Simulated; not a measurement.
Cohesive energy of Fe (bcc, Im-3m) (energy to part it into free atoms): levels of theory

This concerns the cohesive energy of Fe (bcc, Im-3m) (energy to part it into free atoms). Reaction: Fe (bcc) → Fe (atom). The value is per atom of the solid.

Fe (bcc, Im-3m), 1 atom in the cell; spin state with PBE: net moment 2.2 μB a cell.

An isolated Fe atom (quintet) in a box of 11 × 11 × 12 Å.

Setting: static, neutral cells (PAW) whose structures rest at the PBE level. The program runs with its default PAW set. Other levels take these structures, unless marked own geometry. The lattices are those relaxed with PBE, so at other levels the solids can be strained, which adds to the spread. A dispersion term (D3(BJ), or D4 for r2SCAN) was computed beside these levels and is taken off wherever the name lacks it. Spin states are those reached from the starting moments, not proven ground states. The state moves with the level: Fe (bcc) has a net moment of 2.6 μB with r2SCAN+D4 and 2.2 μB with PBE. The state moves with the level: Fe (bcc) has a net moment of 2.6 μB with r2SCAN (own geometry) and 2.2 μB with PBE.

| Functional | value (eV/atom) |
|---|---|
| PBE | 4.91 |
| PBE+D3(BJ) | 5.27 |
| LDA | 6.38 |
| PBEsol | 5.66 |
| RPBE | ? |
| r2SCAN+D4 | 4.78 |
| r2SCAN (own geometry) | ? |

Question: Complete the blanks.

Answer: 
- RPBE, value (eV/atom): 4.29
- r2SCAN (own geometry), value (eV/atom): 4.66

The levels span 2.09 eV/atom, from RPBE (4.29) to LDA (6.38).

Rough cost of one single point on Fe (bcc), against PBEsol's on the same shared machine and with each level's own mesh and cutoff: r2SCAN about 6 times.
